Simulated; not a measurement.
The structure below was handed to an optimiser as a first guess. Hydrogen sulfide, multiplicity 3.

```xyz
3

S     -0.0697     0.6288     0.0148
H     -0.9454    -0.3951    -0.0407
H      1.0151    -0.2337     0.0259
```
Charge 0, spin multiplicity 3.

Where does a relaxation with r2SCAN/def2-TZVP, unrestricted take it?

After 8 energy evaluations the energy has fallen by 130.4 kJ/mol and it ends as a complex of HS + H (closest contact S1···H3 2.5 Å), SMILES [H].[SH]. Against the intended bonding: No longer counted as bonds: S1–H3 (1.39 → 2.46 Å). The end point (Cs): minimum.

Final geometry:
```xyz
3

S     -0.4506     0.8762     0.0094
H     -1.0882    -0.3078    -0.0429
H      1.5388    -0.5684     0.0335
```

At this level the state lies 381.7 kJ/mol above the end found at multiplicity 1. At the end point <S²> = 2.01. Which piece holds the spin is not read from the run. Bonds are judged by distance (1.2 times the sum of covalent radii, 1.32 for bridging hydrogen, 1.5 where pieces are held stiffly; atoms across a flat four-ring of two O, N, S or halogen bridges, and doubly bridged s-block atoms, are not joined).
